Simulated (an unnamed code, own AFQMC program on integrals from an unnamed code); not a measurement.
Atomization energy of C3H10AlNO, singlet, worked out

```xyz
16

C     0.3236   -1.4701   -0.8952
N     0.0876   -0.6659    0.2762
C     0.1178   -1.4320    1.4941
Al   -0.2071    1.0988    0.1950
C    -0.2411    2.0595   -1.4970
O    -0.4624    1.9834    1.6333
H    -0.4342   -2.2718   -1.0137
H     1.3133   -1.9709   -0.8678
H     0.2949   -0.8566   -1.8099
H     1.0962   -1.9299    1.6542
H    -0.6515   -2.2312    1.5074
H    -0.0667   -0.7892    2.3696
H    -0.5710    3.0989   -1.3445
H    -0.9214    1.5944   -2.2289
H     0.7573    2.0944   -1.9639
H    -0.4582    1.6654    2.5357
```

Basis def2-SVP. Noble-gas cores (and the filled d shells of Ga–Kr and In–Xe) are frozen. The unnamed code and our own AFQMC program on the same integrals; the CISD trial comes from CCSD amplitudes, and released means the phaseless constraint is let go. Error bars are statistical, one sigma.

Total energies in eV. CBS is CCSD(T) at the limit of def2-TZVPP/QZVPP (MP2 extrapolated, CCSD(T) minus MP2 added); the highest rung of each member is named.

Cautions: C₃H₁₀AlNO (singlet): the released value is read at 0.63 1/Eh with a noise of 18 meV, more than in the cases checked, later times being too noisy (meV from the phaseless value at times in 1/Eh: -20 ± 19 at 0.21, -26 ± 16 at 0.42, -5 ± 18 at 0.63, 19 ± 23 at 0.90).

```json
{"member": "C (triplet)", "count": "+3", "CCSD(T)/def2-SVP": "-1026.2885", "highest rung in def2-SVP": "-1026.2976", "which": "FCI", "CCSD(T)/CBS": "-1028.3711"}
{"member": "N (quartet)", "count": "+1", "CCSD(T)/def2-SVP": "-1480.8904", "highest rung in def2-SVP": "-1480.8953", "which": "FCI", "CCSD(T)/CBS": "-1483.9068"}
{"member": "Al (doublet)", "count": "+1", "CCSD(T)/def2-SVP": "-6580.6238", "highest rung in def2-SVP": "-6580.6306", "which": "FCI", "CCSD(T)/CBS": "-6583.4737"}
{"member": "O (triplet)", "count": "+1", "CCSD(T)/def2-SVP": "-2036.4313", "highest rung in def2-SVP": "-2036.4367", "which": "FCI", "CCSD(T)/CBS": "-2041.0257"}
{"member": "H (doublet)", "count": "+10", "CCSD(T)/def2-SVP": "-13.5861", "highest rung in def2-SVP": "-13.5861", "which": "FCI", "CCSD(T)/CBS": "-13.6059"}
{"member": "C₃H₁₀AlNO, singlet", "count": "-1", "CCSD(T)/def2-SVP": "-13372.2818", "highest rung in def2-SVP": "-13372.3667 ± 0.0184", "which": "released AFQMC", "CCSD(T)/CBS": "-13392.4642"}
```

Question: Work out the best estimate of the atomization energy: the CCSD(T)/CBS difference plus the step from CCSD(T) to the highest rung.

Answer: Sums with the counts: CCSD(T)/CBS 62.8857 eV, highest rung 59.6503 eV, CCSD(T)/def2-SVP 59.6098 eV. The step is 59.6503 − 59.6098 = 0.0405 eV, so the best estimate is 62.8857 + (0.0405) = 62.9262 eV = 1451.1 kcal/mol, with sampling noise 0.018 eV. The basis set is worth 3.276 eV of it. Zero-point, core-correlation and spin–orbit terms aren't in it. Past Ne the Hartree–Fock part of each CBS total tends to overshoot, since the cores don't follow the formula; that largely cancels in the difference.

Best estimates are given only where the step beyond CCSD(T) is under 0.3 eV and no member's determinant is very poor (T1 over 0.05, or 0.07 for open shells, ⟨S²⟩ too high by 0.3, two states mixed), so the hardest cases are missing from such tables.

Each member of a difference takes its own highest rung, so a best estimate needn't equal the limit plus the step of one row. Released energies are given only where the last usable release times agree within the noise; a slower fall can still hide under it.

Timing (inputs of 16 atoms), on AMD EPYC 7R13 (Zen 3): CCSD(T)/def2-SVP in the unnamed code, 5.5 s on one NVIDIA H100 GPU, with one thread; PBE/def2-SVP in the unnamed code, 7 s on one thread. The hosts and some GPUs were shared with other jobs. The unnamed code was a development build.
